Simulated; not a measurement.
C3H5NS can be A, `NC1=CSC1`, or B, `CC1(S)C=N1`.

Gas-phase electronic energies from the program, PBE0-D4/def2-TZVP geometries. CCSD(T)/CBS adds triple-zeta CCSD(T) − MP2 to the extrapolated MP2 energy (def2 sets, frozen cores). Functionals use def2-TZVPP. B3LYP here is the variant with VWN-RPA as its local correlation; programs differ in this. Each species was taken in one conformer, which may not be the lowest.

Q: Which isomer does CCSD(T)/CBS put lower? Give the gap. (Estimate.)

A: the program gave: A, by 84.7 kJ/mol.

Q: Give E(B) − E(A) in kJ/mol with r2SCAN-D4, B3LYP-D4, PBE0-D4, MP2/def2-TZVPP, B2PLYP, ωB97M-V, CCSD(T)/def2-TZVPP. (Estimate.)

A: the program gave: r2SCAN-D4 86.6, B3LYP-D4 87.3, PBE0-D4 96.4, MP2/def2-TZVPP 80.5, B2PLYP 84.5, ωB97M-V 85.4, CCSD(T)/def2-TZVPP 78.9. None reverses the order clearly.

Largest T1 diagnostic: 0.012.

From PBE to PBE0 (25 % exact exchange), in def2-TZVPP and without D4, E(B) − E(A) moves by +5.3 kJ/mol.

Wall times of runs on species here (10 atoms): PBE0-D4/def2-TZVPP single point (2 runs), 0.95 to 1.9 s each; CCSD(T)/def2-TZVPP single point (2 runs), 27 to 74 s each. They ran on 4 threads of AMD EPYC 9R45 or Arm Neoverse V2. The hosts were shared, so the times are rough. The program was a development build.
